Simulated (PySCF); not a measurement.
## `Cn1cccc1`, C$_{5}$H$_{7}$N

Geometry:
```tsv
atom	x (Å)	y (Å)	z (Å)
C1	1.846	0.017	0.241
N2	0.422	0.005	0.077
C3	-0.360	-1.104	0.023
C4	-1.656	-0.718	-0.188
C5	-1.657	0.687	-0.271
C6	-0.363	1.099	-0.107
H7	2.156	0.941	0.729
H8	2.357	-0.055	-0.725
H9	2.155	-0.827	0.859
H10	0.060	-2.084	0.143
H11	-2.507	-1.364	-0.269
H12	-2.511	1.317	-0.428
H13	0.054	2.088	-0.103
```

Computed, not measured: quadratic response B3LYP/def2-SVPD first hyperpolarisability, Taylor convention, gas phase in PySCF. Geometry: GFN2-xTB.

Give the tensor of the static β(0;0,0) in the axes of these coordinates.

In au, Taylor convention; rows are the first index (the induced dipole):
|  | xx | yy | zz | xy | xz | yz |
| --- | --- | --- | --- | --- | --- | --- |
| x | -43.8 | -21.8 | -0.9 | +1.0 | +8.9 | +1.3 |
| y | +1.0 | -2.0 | +2.3 | -21.8 | +1.3 | -9.4 |
| z | +8.9 | -9.4 | +12.2 | +1.3 | -0.9 | +2.3 |

Norm of βᵢ = ⅓ Σⱼ (βᵢⱼⱼ + βⱼᵢⱼ + βⱼⱼᵢ): 67.5 au, hyper-Rayleigh value 27.0 au.

Timing: the PySCF run behind this (13 atoms in its input) needed 20 s on one thread of Arm Neoverse V2, with a peak memory of 0.6 GiB. The host was shared, so the time is rough.
